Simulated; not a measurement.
We consider chalcopyrite AgAlSe2, described by BLYP (plane waves, PAW).

Numerical settings: plane-wave cutoff 520 eV, 8×8×8 k mesh, Fermi–Dirac smearing 0.01 eV, no spin polarisation, scalar-relativistic PAW data made under PBE.

Equation-of-state points:

```tsv
V (Å³/atom)	E − E_lowest (meV/atom)
25.631	6.57
26.165	1.59
26.699	0.00
27.233	1.42
27.767	5.51
```

Question: Fit the third-order Birch–Murnaghan equation and give B0 and B′.

Answer: V0 = 26.705 Å³/atom, B0 = 45.1 GPa, B′ = 4.8 (fit to the energies at full precision).

Shape and atoms are relaxed at each volume.

Note: the cell is over a tenth larger than the published one: the level's own overestimate first of all, though another phase or state, or a fault of the published cell, is possible; the bulk modulus comes from volumes at which shape and atoms were relaxed.

Static lattice: no zero-point or thermal effects.
